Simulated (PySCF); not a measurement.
# BCl (SMILES [B]Cl): HF/STO-3G

What is the vertical ionisation energy of BCl at HF/STO-3G? Input form: a Python script.

The results are computed with PySCF 2.14.0.

2 further runs of the same task are left out: 2 set aside as unsound or not needed.

### 1 The molecule

BCl: 2 atoms, total charge 0, spin state singlet. As SMILES, `[B]Cl`. The shape is that of a PBE0-D4/def2-TZVP optimisation.

Bond lengths: B1–Cl2 1.718 Å.

### 2 The energy at HF/STO-3G

Contents of calc.py:

```python
from pyscf import gto, scf

mol = gto.M(
    atom='B -0.000000 -0.000000 -0.069660; Cl 0.000000 0.000000 1.648190',
    charge=0,
    verbose=3,
    basis='sto-3g',
    max_memory=1860,
)

mf = scf.RHF(mol)
mf.conv_tol = 1e-10
mf.kernel()
if not mf.converged:
    mf = mf.newton().run(mf.mo_coeff, mf.mo_occ)

e_tot = mf.e_tot
print(f'total energy: {e_tot:.8f} hartree')
```

Run with:

```sh
$ OMP_NUM_THREADS=1 python calc.py
```

The log of the run:

```text
converged SCF energy = -478.850946424861
total energy: -478.85094642 hartree
```

Wall time 0.6 s (1 thread of Arm Neoverse V1, shared host); peak memory 0.099 GiB.

### 3 The doublet cation, same level

Contents of calc.py:

```python
from pyscf import gto

mol = gto.Mole()
mol.atom = [
    ('B', (-0.000000, -0.000000, -0.069660)),
    ('Cl', (0.000000, 0.000000, 1.648190)),
]
mol.max_memory = 1860
mol.basis = 'sto-3g'
mol.charge = 1
mol.verbose = 4
mol.spin = 1
mol.build()

myscf = mol.UHF()
myscf.conv_tol = 1e-10
myscf.kernel()
if not myscf.converged:
    myscf = myscf.newton().run(myscf.mo_coeff, myscf.mo_occ)

e_final = myscf.e_tot
print('E = %.10f Eh' % e_final)
```

Run with:

```sh
$ OMP_NUM_THREADS=1 python calc.py
```

The log of the run:

```text
PySCF version 2.14.0

[INPUT] num. atoms = 2
[INPUT] num. electrons = 21
[INPUT] charge = 1
[INPUT] spin (= nelec alpha-beta = 2S) = 1
[INPUT] symmetry False subgroup None
[INPUT] Mole.unit = angstrom
[INPUT] Symbol           X                Y                Z      unit          X                Y                Z       unit  Magmom
[INPUT]  1 B      0.000000000000   0.000000000000  -0.069660000000 AA    0.000000000000   0.000000000000  -0.131638321837 Bohr   0.0
[INPUT]  2 Cl     0.000000000000   0.000000000000   1.648190000000 AA    0.000000000000   0.000000000000   3.114627701247 Bohr   0.0

nuclear repulsion = 26.183929288471
number of shells = 8
number of NR pGTOs = 42
number of NR cGTOs = 14
basis = sto-3g
ecp = {}

[... 65 lines left out ...]
converged SCF energy = -478.580542757279  <S^2> = 0.76308837  2S+1 = 2.0130458
E = -478.5805427573 Eh
```

Wall time 0.72 s (1 thread of Arm Neoverse V1, shared host); peak memory 0.12 GiB.

### 4 Summary of results

Level: HF/STO-3G.

| quantity | value |
| --- | --- |
| singlet BCl: total energy | -478.85095 Eh |
| singlet BCl: dipole moment | 0.33 D |
| singlet BCl: HOMO energy | -8.23 eV |
| singlet BCl: LUMO energy | 6.47 eV |
| singlet BCl: HOMO–LUMO gap | 14.70 eV |
| doublet cation: total energy | -478.58054 Eh |
| doublet cation: HOMO energy (highest over α and β) | -20.98 eV |
| doublet cation: LUMO energy (lowest over α and β) | -6.45 eV |
| doublet cation: ⟨S²⟩ | 0.763 |
| vertical ionisation energy (to the doublet cation) | 7.358 eV |

What this shows: The vertical ionisation energy comes to 7.36 eV (710 kJ/mol). The negative HOMO energy of the first species, 8.23 eV, lies 0.87 eV above that difference. In a minimal basis such a difference can be off by several eV, whatever the method.
